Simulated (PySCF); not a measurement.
Gas-phase reaction: 5 SiH₃ + 2 C₅H₆ (cyclopentadiene) → 3 (CH₃)₃Si + Si₂C

Energies from PySCF (xtb for GFN2), thermal terms from the rigid-rotor harmonic-oscillator model, ideal gas at 1 bar. S°(298 K) at PBE0/def2-TZVP differs from the NASA 1993 table for Si₂C (+23 J/mol/K); whether the harmonic model or the table's entry is off was not settled. † marks an energy on the PBE0/def2-TZVP geometry and frequencies; other levels use their own. MP2 freezes the core. 6-31G* has spherical d functions here. Open shells (unrestricted): SiH₃ (multiplicity 2), (CH₃)₃Si (multiplicity 2); the rest are closed-shell singlets. GFN2 has no spin-polarisation term. (CH₃)₃Si: computed as isolated molecules; such fragments, hydroxides, amides, oligomers or adducts are transient or little studied in the gas. MP2 isn't extrapolated to the basis-set limit; its ΔH°(298 K) is -510.3 kJ in def2-SVP and -611.2 kJ in def2-TZVPP. The harmonic model lacks anharmonicity and excited electronic states, which grow with temperature; levels with a mode under 35 cm⁻¹ are left out. Internal rotation in (CH₃)₃Si is treated as a harmonic vibration of one conformer, which makes the entropy rough. Warning, point group unlike the PBE0 one: C₅H₆ (cyclopentadiene), Si₂C (GFN2-xTB, HF/6-31G*).

ΔH° and ΔS° at 298 K: GFN2-xTB 107 kJ, -356 J/K; HF/6-31G* -413 kJ, -368 J/K; HF/def2-TZVP† -395 kJ, -354 J/K; MP2/def2-SVP† -510 kJ, -354 J/K; MP2/def2-TZVPP† -611 kJ, -354 J/K; PBE/def2-TZVP† -578 kJ, -354 J/K.

Q: With the heat capacities included, give log10 K (1 bar) at 500, 1000, 1200, 1400, 1800 K from GFN2-xTB, HF/6-31G*, HF/def2-TZVP†, MP2/def2-SVP†, MP2/def2-TZVPP†, PBE/def2-TZVP†.

A: 
```tsv
T (K)	GFN2-xTB	HF/6-31G*	HF/def2-TZVP†	MP2/def2-SVP†	MP2/def2-TZVPP†	PBE/def2-TZVP†
500	-29.8	24.2	22.9	35.0	45.5	42.1
1000	-24.1	3.3	2.8	8.9	14.1	12.4
1200	-23.1	-0.2	-0.5	4.6	8.9	7.5
1400	-22.4	-2.6	-2.8	1.5	5.3	4.0
1800	-21.4	-5.7	-5.9	-2.5	0.4	-0.6
```
